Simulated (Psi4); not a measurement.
# AlO (oxoaluminum) at UTPSS/cc-pCVTZ (sweep point 4)

What is the vertical electron affinity of AlO (oxoaluminum) at UTPSS/cc-pCVTZ (sweep point 4)? 

The calculation is run with Psi4 1.11.

## (1) The molecule

AlO has 2 atoms, charge 0, and is taken as a doublet. SMILES: `[O]=[Al]`. Geometry: a GFN2-xTB relaxation, a rough one for these elements and not checked as a minimum.

Bond lengths: O1–Al2 1.570 Å.

## (2) The energy at UTPSS/cc-pCVTZ (sweep point 4)

input.inp reads:

```
memory 1600 MB

molecule molecule1 {
  0 2
  O      0.000000     0.000000     0.000000
  Al     0.000000     0.000000     1.570050
  symmetry c1
}

set reference uks
set puream true
set scf_type pk
set dft_radial_points 99
set dft_spherical_points 590
set maxiter 150

result, w = energy("tpss/cc-pCVTZ", return_wfn=True)
print_variables()
```

Command:

```sh
$ psi4 input.inp input.out -n 1
```

input.out, cut to the lines that bear on the results:

```text
[...]
  Running in c1 symmetry.
[...]
  Nuclear repulsion =   35.052660685761602
[...]
  Multiplicity = 2
[...]
  Nalpha       = 11
  Nbeta        = 10
[...]
    Number of basis functions: 102
[...]
   @UKS iter   1:  -317.15814416443584    1.08047e-02   1.09649e-02 DIIS/ADIIS
[...]
   @UKS iter  11:  -317.68147970020067   -1.93867e-07   6.94465e-07 DIIS
[...]
   @S^2 Observed:                7.557945755E-01
[...]
    Orbital Energies [Eh]
    ---------------------
    Alpha Occupied:
       1A    -55.631104     2A    -18.843268     3A     -4.003257
       4A     -2.572294     5A     -2.572294     6A     -2.570544
       7A     -0.827892     8A     -0.330173     9A     -0.249298
      10A     -0.249298    11A     -0.244644
    Alpha Virtual:
      12A     -0.076060    13A     -0.076060    14A      0.001103
      15A      0.086903    16A      0.132208    17A      0.132208
      18A      0.162872    19A      0.162872    20A      0.183648
      21A      0.206323    22A      0.206323    23A      0.347406
      24A      0.570817    25A      0.623864    26A      0.623864
[...]
  @UKS Final Energy:  -317.68147970020067
   => Energetics <=
    Nuclear Repulsion Energy =             35.0526606857616017
    One-Electron Energy =                -511.0280652622528805
    Two-Electron Energy =                 185.5523776645653129
    DFT Exchange-Correlation Energy =     -27.2584527882747096
    Empirical Dispersion Energy =           0.0000000000000000
    VV10 Nonlocal Energy =                  0.0000000000000000
    Total Energy =                       -317.6814797002006685
[...]
 Multipole Moments:
 ------------------------------------------------------------------------------------
     Multipole            Electronic (a.u.)      Nuclear  (a.u.)        Total (a.u.)
 ------------------------------------------------------------------------------------
 L = 1.  Multiply by 2.5417464519 to convert [e a0] to [Debye]
 Dipole X            :          0.0000000            0.0000000            0.0000000
 Dipole Y            :          0.0000000            0.0000000            0.0000000
 Dipole Z            :          2.0717580           -0.5466637            1.5250943
 Magnitude           :                                                    1.5250943
[...]
```

Run time: 20 s. Hardware: 1 thread of Intel Xeon Platinum 8488C (Sapphire Rapids), shared host; peak memory 0.93 GiB.

## (3) The singlet anion at the same level

alo.dat reads:

```
memory 1.6 GB

molecule geom {
  -1 1
  O      0.000000     0.000000     0.000000
  Al     0.000000     0.000000     1.570050
  units angstrom
  symmetry c1
}

set {
  puream true
  scf_type pk
  dft_radial_points 99
  dft_spherical_points 590
}

e_tot, wfn = energy('tpss/cc-pCVTZ', return_wfn=True)
```

Command:

```sh
$ psi4 alo.dat alo.out -n 1
```

alo.out, cut to the lines that bear on the results:

```text
[...]
  Running in c1 symmetry.
[...]
  Nuclear repulsion =   35.052660685761602
[...]
  Multiplicity = 1
[...]
  Nalpha       = 11
  Nbeta        = 11
[...]
    Number of basis functions: 102
[...]
   @RKS iter   1:  -317.21305494480055   -4.41061e-02   1.13035e-02 DIIS/ADIIS
[...]
   @RKS iter  10:  -317.75993390348134   -2.55391e-07   8.49708e-07 DIIS
[...]
    Orbital Energies [Eh]
    ---------------------
    Doubly Occupied:
       1A    -55.336863     2A    -18.577155     3A     -3.712470
       4A     -2.282609     5A     -2.282609     6A     -2.276649
       7A     -0.564822     8A     -0.059981     9A     -0.006496
      10A     -0.006496    11A      0.026085
[...]
  @RKS Final Energy:  -317.75993390348134
   => Energetics <=
    Nuclear Repulsion Energy =             35.0526606857616017
    One-Electron Energy =                -516.7276683412244438
    Two-Electron Energy =                 191.3871441162879137
    DFT Exchange-Correlation Energy =     -27.4720703643064361
    Empirical Dispersion Energy =           0.0000000000000000
    VV10 Nonlocal Energy =                  0.0000000000000000
    Total Energy =                       -317.7599339034813397
[...]
 Multipole Moments:
 ------------------------------------------------------------------------------------
     Multipole            Electronic (a.u.)      Nuclear  (a.u.)        Total (a.u.)
 ------------------------------------------------------------------------------------
 L = 1.  Multiply by 2.5417464519 to convert [e a0] to [Debye]
 Dipole X            :         -0.0000004            0.0000000           -0.0000004
 Dipole Y            :         -0.0000001            0.0000000           -0.0000001
 Dipole Z            :          0.6541509           -0.5466637            0.1074872
 Magnitude           :                                                    0.1074872
[...]
```

Run time: 15 s. Hardware: 1 thread of Intel Xeon Platinum 8488C (Sapphire Rapids), shared host; peak memory 0.93 GiB.

## (4) Summary of results

Level: UTPSS/cc-pCVTZ (sweep point 4).

```
                                                            quantity          value
                                           doublet AlO: total energy  -317.68148 Eh
                                          doublet AlO: dipole moment         3.88 D
                     doublet AlO: HOMO energy (highest over α and β)       -6.65 eV
                      doublet AlO: LUMO energy (lowest over α and β)       -5.01 eV
                                                   doublet AlO: ⟨S²⟩          0.756
                                         singlet anion: total energy  -317.75993 Eh
                                          singlet anion: HOMO energy        0.71 eV
                                          singlet anion: LUMO energy        4.06 eV
singlet anion: HOMO–LUMO gap (to an unbound level, set by the basis)        3.35 eV
                   vertical electron affinity (to the singlet anion)       2.135 eV
```

**Reading.** At fixed nuclei the extra electron is bound by 2.13 eV (49 kcal/mol). The HOMO (singlet anion) lies at positive energy, 0.71 eV, as semi-local functionals often give for anions; only total energies tell whether the electron is bound.
